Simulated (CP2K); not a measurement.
# [SiH3]− (SMILES [SiH3-]) at PM3

What is the vertical ionisation energy of [SiH3]− at PM3? 

Program for the calculation: CP2K 2026.2.

5 further runs of the same task are left out: 1 that didn't finish, 4 set aside as unsound or not needed.

### Step 1. Starting point

The species is [SiH3]− (4 atoms), meant as a singlet with charge -1. As SMILES, `[SiH3-]`. The shape is that of a PBE0-D4/def2-TZVPD optimisation.

Bond lengths: Si1–H2 1.546 Å, Si1–H3 1.546 Å, Si1–H4 1.546 Å. Angles: H2–Si1–H3 94.1°, H2–Si1–H4 94.1°, H3–Si1–H4 94.1°.

### Step 2. A single-point energy at PM3

molecule.xyz reads:

```xyz
4

Si     0.539700    -0.050700    -0.300900
H      0.426600     0.622300     1.085900
H     -0.298500    -1.283700     0.106800
H     -0.667800     0.712200    -0.891800
```

qs.inp reads:

```
&GLOBAL
   PROJECT_NAME qs
   RUN_TYPE ENERGY
   PRINT_LEVEL MEDIUM
&END GLOBAL
&FORCE_EVAL
   METHOD QS
   &DFT
      CHARGE -1
      ! Quickstep
      &QS
         METHOD PM3
         EPS_DEFAULT 1.0E-10
         &SE
            &COULOMB
               CUTOFF [angstrom] 50
               RC_RANGE [angstrom] 0
            &END COULOMB
            &EXCHANGE
               CUTOFF [angstrom] 50
               RC_RANGE [angstrom] 0
            &END EXCHANGE
         &END SE
      &END QS
      ! no periodic images
      &POISSON
         PERIODIC NONE
         POISSON_SOLVER ANALYTIC
      &END POISSON
      &SCF
         SCF_GUESS ATOMIC
         EPS_SCF 1.0E-06
         MAX_SCF 150
         ADDED_MOS 4
         &DIAGONALIZATION
            ALGORITHM STANDARD
         &END DIAGONALIZATION
         &MIXING
            METHOD DIRECT_P_MIXING
            ALPHA 0.4
         &END MIXING
      &END SCF
      &PRINT
         &MOMENTS
            PERIODIC F
            REFERENCE COM
            MAX_MOMENT 1
         &END MOMENTS
         &MO ON
            ENERGIES T
            OCCUPATION_NUMBERS T
            NDIGITS 6
            &EACH
               QS_SCF 0
            &END EACH
            ADD_LAST NUMERIC
         &END MO
         &HIRSHFELD OFF
         &END HIRSHFELD
      &END PRINT
   &END DFT
   ! atoms, cell and kinds
   &SUBSYS
      &CELL
         ABC 13.2 14 14
         PERIODIC NONE
      &END CELL
      &TOPOLOGY
         COORD_FILE_NAME molecule.xyz
         COORD_FILE_FORMAT XYZ
         &CENTER_COORDINATES
         &END CENTER_COORDINATES
      &END TOPOLOGY
   &END SUBSYS
&END FORCE_EVAL
```

Command:

```sh
$ OMP_NUM_THREADS=1 cp2k.psmp -i qs.inp > qs.out 2>&1
```

The program printed:

```text
CP2K| version string:                                       CP2K version 2026.2
[...]
 GLOBAL| Method name                                                        CP2K
[...]
 GLOBAL| Run type                                                         ENERGY
[...]
 *** WARNING in qs_environment.F:2210 :: More added MOs requested than     ***
 *** available. The full set of unoccupied MOs will be used. Use           ***
 *** 'ADDED_MOS -1' to always use all available MOs and to get rid of this ***
[...]
                             - Atoms:                                          4
[...]
                             - Spherical basis functions:                      7
[...]
 Number of electrons:                                                          8
[...]
     1 P_Mix/Diag. 0.40E+00    0.0     0.84463339        -3.1448911559 -3.14E+00
[...]
    13 DIIS/Diag.  0.81E-09    0.0     0.00000002        -4.3580729944 -2.16E-12
  *** SCF run converged in    13 steps ***
  Core-core repulsion energy [eV]:                             91.49532162768337
  Core Hamiltonian energy [eV]:                              -173.22020686284822
  Two-electron integral energy [eV]:                          -73.72862378172606
  Electronic energy [eV]:                                    -210.08451875371125
  Total energy [eV]:                                         -118.58919712602790
  Atomic reference energy [eV]:                               118.48648102632669
  Heat of formation [kcal/mol]:                                -2.36868971793663
[...]
 SE_DIPOLE| Moment [Debye]          1.89560662      -0.17813249      -1.05713862
 SE_DIPOLE| Derivative [a.u.]       0.00000000       0.00000000       0.00000000
 ENERGY| Total FORCE_EVAL ( QS ) energy [hartree]             -4.358072994419028
[...]
```

It took 0.93 s on 1 thread of Intel Xeon 6975P-C (Granite Rapids), shared host; peak memory 0.19 GiB.

### Step 3. Doublet neutral SiH3 at the same level

molecule.xyz is that of step 2.

gas.inp reads:

```
&GLOBAL
 PROJECT_NAME gas
 RUN_TYPE ENERGY
 PRINT_LEVEL MEDIUM
&END

&FORCE_EVAL
 METHOD Quickstep
 &DFT
  MULTIPLICITY 2
  UKS T
  # Quickstep
  &QS
   METHOD PM3
   EPS_DEFAULT 1.0E-10
   &SE
    &COULOMB
     CUTOFF [angstrom] 50
     RC_RANGE [angstrom] 0
    &END
    &EXCHANGE
     CUTOFF [angstrom] 50
     RC_RANGE [angstrom] 0
    &END
   &END
  &END
  # cluster boundary conditions
  &POISSON
   PERIODIC NONE
   POISSON_SOLVER ANALYTIC
  &END
  # SCF settings
  &SCF
   SCF_GUESS ATOMIC
   EPS_SCF 1.0E-06
   MAX_SCF 150
   ADDED_MOS 4
   &DIAGONALIZATION
    ALGORITHM STANDARD
   &END
   &MIXING
    METHOD DIRECT_P_MIXING
    ALPHA 0.4
   &END
  &END
  &PRINT
   &MOMENTS
    PERIODIC F
    REFERENCE COM
    MAX_MOMENT 1
   &END
   &MO ON
    ENERGIES T
    OCCUPATION_NUMBERS T
    NDIGITS 6
    &EACH
     QS_SCF 0
    &END
    ADD_LAST NUMERIC
   &END
   &HIRSHFELD OFF
   &END
  &END
 &END
 # atoms, cell and kinds
 &SUBSYS
  &CELL
   ABC 13.2 14 14
   PERIODIC NONE
  &END
  &TOPOLOGY
   COORD_FILE_NAME molecule.xyz
   COORD_FILE_FORMAT XYZ
   &CENTER_COORDINATES
   &END
  &END
 &END
&END
```

Command:

```sh
$ OMP_NUM_THREADS=1 cp2k.psmp gas.inp > gas.out
```

The program printed:

```text
CP2K| version string:                                       CP2K version 2026.2
[...]
 GLOBAL| Method name                                                        CP2K
[...]
 GLOBAL| Run type                                                         ENERGY
[...]
 *** WARNING in qs_environment.F:2210 :: More added MOs requested than     ***
 *** available. The full set of unoccupied MOs will be used. Use           ***
 *** 'ADDED_MOS -1' to always use all available MOs and to get rid of this ***
[...]
                             - Atoms:                                          4
[...]
                             - Spherical basis functions:                      7
[...]
 Number of electrons:                                                          4
[...]
     1 P_Mix/Diag. 0.40E+00    0.0     0.41822798        -3.0335349804 -3.03E+00
[...]
    15 DIIS/Diag.  0.66E-07    0.0     0.00000011        -4.2675415544 -1.16E-12
  *** SCF run converged in    15 steps ***
  Core-core repulsion energy [eV]:                             91.49532162768337
  Core Hamiltonian energy [eV]:                              -150.34215750930633
  Two-electron integral energy [eV]:                         -114.55775095526454
  Electronic energy [eV]:                                    -207.62103298693859
  Total energy [eV]:                                         -116.12571135925523
  Atomic reference energy [eV]:                               118.48648102632669
  Heat of formation [kcal/mol]:                                54.44064614091965
[...]
 SE_DIPOLE| Moment [Debye]         -0.55996374       0.05263098       0.31219436
 SE_DIPOLE| Derivative [a.u.]       0.00000000       0.00000000       0.00000000
 ENERGY| Total FORCE_EVAL ( QS ) energy [hartree]             -4.267541554351194
[...]
```

Run time: 0.91 s. Hardware: 1 thread of Intel Xeon 6975P-C (Granite Rapids), shared host; peak memory 0.19 GiB.

### Step 4. Outcome

At PM3:

```
                                                quantity          value
                           singlet [SiH3]−: total energy    -4.35807 Eh
                            singlet [SiH3]−: HOMO energy       -2.55 eV
                            singlet [SiH3]−: LUMO energy        6.92 eV
                          singlet [SiH3]−: HOMO–LUMO gap        9.47 eV
                      singlet [SiH3]−: heat of formation  -2.4 kcal/mol
                      doublet neutral SiH3: total energy    -4.26754 Eh
                     doublet neutral SiH3: dipole moment         0.64 D
doublet neutral SiH3: HOMO energy (highest over α and β)       -9.24 eV
 doublet neutral SiH3: LUMO energy (lowest over α and β)       -2.40 eV
                 doublet neutral SiH3: heat of formation  54.4 kcal/mol
     vertical detachment energy (to the doublet neutral)       2.463 eV
```

The vertical ionisation energy comes to 2.46 eV (238 kJ/mol).
